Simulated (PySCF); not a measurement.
# A basis-limit estimate, worked out

An elementary step of C2H3Cl2F, singlet (C₂H₃Cl₂F (FC(Cl)CCl) → C₂H₂Cl₂ (ClC=CCl) + HF; F–C, C–H broken or loosened, F–H formed or tightened). “Start” and “end” are the PBE0-D4/def2-TZVP structures reached by relaxing down either side of its saddle point, with the molecules still in contact.

Computed with PySCF 2.14 with density fitting (its default auxiliary sets; JK sets also for MP2 and CCSD(T)) (basis: def2-TZVPP and def2-QZVPP); correlated methods freeze the cores.

Energies in eV:

| quantity | end | start |
| --- | --- | --- |
| Hartree–Fock, triple zeta (X = 3) | -29823.27974 | -29823.97790 |
| Hartree–Fock, quadruple zeta (X = 4) | -29824.18981 | -29824.88219 |
| MP2 correlation, X = 3 | -26.51653 | -26.26243 |
| MP2 correlation, X = 4 | -28.91459 | -28.65304 |
| CCSD(T) correlation, X = 3 | -28.85968 | -28.66417 |

Task: Work out the step energy at the basis limit: extrapolate Hartree–Fock as E(X) = E∞ + A exp(−7.88 √X) and the MP2 correlation as E(X) = E∞ + B X^−2.97 (the exponents that Neese and Valeev fitted for def2-TZVPP and QZVPP), then add CCSD(T) − MP2 in triple zeta.

Result: Each step is linear, so take the differences first (end − start): Hartree–Fock 0.69816 (X = 3) and 0.69238 (X = 4); MP2 correlation -0.25410 and -0.26155; CCSD(T) correlation -0.19551.
Two points give E∞ = E(4) + w [E(4) − E(3)], with w = 1/(exp(7.88 (2 − √3)) − 1) = 0.1377 for Hartree–Fock and w = 1/((4/3)^2.97 − 1) = 0.7407 for the correlation.
Hartree–Fock: 0.69238 + 0.1377 × (-0.00578) = 0.6916 eV.
MP2 correlation: -0.26155 + 0.7407 × (-0.00745) = -0.2671 eV.
CCSD(T) − MP2: -0.19551 − (-0.25410) = 0.0586 eV.
Sum: 0.6916 + (-0.2671) + 0.0586 = 0.4831 eV, or 11.14 kcal/mol. Plain CCSD(T) in triple zeta gives 0.5027 eV, so the larger basis shifts the result by -0.0196 eV.

The T1 diagnostic stays at or below 0.019.

For scale, one of the runs: CCSD(T)/def2-TZVPP, 219 basis functions, launched by `OMP_NUM_THREADS=4 python run.py`. The run took 14 min on 4 CPU threads of an Arm Neoverse V2 (shared host), with 4 GiB of host memory at its peak.
